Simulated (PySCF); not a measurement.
# BF (SMILES [B]F): CCSDT(Q)/STO-3G

Aim: the energy change on altering one bond length of BF at CCSDT(Q)/STO-3G, from 2 runs. The job is set up through a Python script.

The calculation is run with PySCF 2.14.0.

23 further runs of the same task are left out: 9 that didn't finish, 14 set aside as unsound or not needed.

## Step 1: The molecule

The species is BF (2 atoms), meant as a singlet with charge 0. SMILES: `[B]F`. The shape is that of a GFN2-xTB optimisation.

Bond lengths: B1–F2 1.244 Å.

## Step 2: A single-point energy at CCSDT(Q)/STO-3G

Input file calc.py:

```python
from pyscf import gto, cc

molecule = gto.Mole()
molecule.atom = '''
B      0.000000     0.000000     0.000000
F      0.000000     0.000000     1.244390
'''
molecule.verbose = 3
molecule.charge = 0
molecule.basis = 'sto-3g'
molecule.max_memory = 1860
molecule.spin = 0
molecule.build()

hf = molecule.RHF()
hf.conv_tol = 1e-10
hf.kernel()
if not hf.converged:
    hf = hf.newton().run(hf.mo_coeff, hf.mo_occ)

mycc = cc.CCSDT(hf, frozen=2)
mycc.kernel()
e_bracket, e_q = mycc.ccsdt_q()
e_tot = mycc.e_tot + e_q
print(f'total energy: {e_tot:.8f} hartree')
```

Started as:

```
$ OMP_NUM_THREADS=1 python calc.py
```

Log:

```text
converged SCF energy = -122.356631291901
_make_eris_incore_RCCSDT

WARN: A large `blksize` is being used, which may cause large memory consumption
      for storing contraction intermediates. If memory is sufficient, consider using
      `pyscf.cc.rccsdt_highm.RCCSDT` instead.

WARN: A large `blksize_oovv` is being used, which may cause large memory consumption
      for storing contraction intermediates. If memory is sufficient, consider using
      `pyscf.cc.rccsdt_highm.RCCSDT` instead.

WARN: A large `blksize_oooo` is being used, which may cause large memory consumption
      for storing contraction intermediates. If memory is sufficient, consider using
      `pyscf.cc.rccsdt_highm.RCCSDT` instead.

RCCSDT converged
E(RCCSDT) = -122.4406162292932   E_corr = -0.08398493739242682
E_corr(same-spin) = -0.0159908081444505
E_corr(oppo-spin) = -0.0679941292479763
_make_eris_incore_RCCSDT
total energy: -122.44097072 hartree
```

Wall time 0.72 s (1 thread of Arm Neoverse V2, shared host); peak memory 0.12 GiB.

## Step 3: The distorted shape at the same level

Input file input.py:

```python
from pyscf import gto, scf, cc

mol = gto.Mole()
mol.atom = '''
B      0.000000     0.000000    -0.995510
F      0.000000     0.000000     1.244390
'''
mol.spin = 0
mol.max_memory = 1860
mol.verbose = 3
mol.basis = 'sto-3g'
mol.build()

myscf = scf.RHF(mol)
myscf.conv_tol = 1e-10
myscf.kernel()
if not myscf.converged:
    myscf = myscf.newton().run(myscf.mo_coeff, myscf.mo_occ)

mycc = cc.CCSDT(myscf, frozen=2)
mycc.kernel()
e_bracket, e_q = mycc.ccsdt_q()
etot = mycc.e_tot + e_q
print('Final energy', etot)
```

Started as:

```
$ OMP_NUM_THREADS=1 python input.py
```

Log:

```text
converged SCF energy = -122.055183375302
_make_eris_incore_RCCSDT

WARN: A large `blksize` is being used, which may cause large memory consumption
      for storing contraction intermediates. If memory is sufficient, consider using
      `pyscf.cc.rccsdt_highm.RCCSDT` instead.

WARN: A large `blksize_oovv` is being used, which may cause large memory consumption
      for storing contraction intermediates. If memory is sufficient, consider using
      `pyscf.cc.rccsdt_highm.RCCSDT` instead.

WARN: A large `blksize_oooo` is being used, which may cause large memory consumption
      for storing contraction intermediates. If memory is sufficient, consider using
      `pyscf.cc.rccsdt_highm.RCCSDT` instead.

RCCSDT converged
E(RCCSDT) = -122.2178898894166   E_corr = -0.1627065141141286
E_corr(same-spin) = -0.00951059854452994
E_corr(oppo-spin) = -0.153195915569599
_make_eris_incore_RCCSDT
Final energy -122.22422391884804
```

Wall time 0.78 s (1 thread of Arm Neoverse V2, shared host); peak memory 0.1 GiB.

## Step 4: What came out

At CCSDT(Q)/STO-3G, 2 core orbitals frozen:

| quantity | value |
| --- | --- |
| first shape: total energy | -122.44097 Eh |
| first shape: dipole moment (Hartree–Fock density) | 1.17 D |
| first shape: HOMO energy (Hartree–Fock orbitals) | -7.57 eV |
| first shape: LUMO energy (Hartree–Fock orbitals) | 9.06 eV |
| first shape: HOMO–LUMO gap (Hartree–Fock orbitals) | 16.64 eV |
| first shape: correlation energy (2 core orbitals frozen) | -84.3 mEh |
| first shape: T1 diagnostic | 0.020 |
| distorted shape: total energy | -122.22422 Eh |
| distorted shape: dipole moment (Hartree–Fock density) | 2.45 D |
| distorted shape: HOMO energy (Hartree–Fock orbitals) | -5.53 eV |
| distorted shape: LUMO energy (Hartree–Fock orbitals) | 5.79 eV |
| distorted shape: HOMO–LUMO gap (Hartree–Fock orbitals) | 11.32 eV |
| distorted shape: correlation energy (2 core orbitals frozen) | -169.0 mEh |
| distorted shape: T1 diagnostic | 0.070 |
| energy change with the B1–F2 bond stretched from 1.244 to 2.240 Å | 5.898 eV |

**Reading.** With the B1–F2 bond stretched from 1.244 to 2.240 Å the energy rises by 5.90 eV (569 kJ/mol). The first shape isn't relaxed at this level, so the change isn't measured from a minimum. The minimal basis adds a large error of its own. The T1 diagnostic (first shape) of 0.020 is above the customary mark for such species, so a single reference may not serve. The T1 diagnostic (distorted shape) of 0.070 is above the customary mark for such species, so a single reference may not serve.
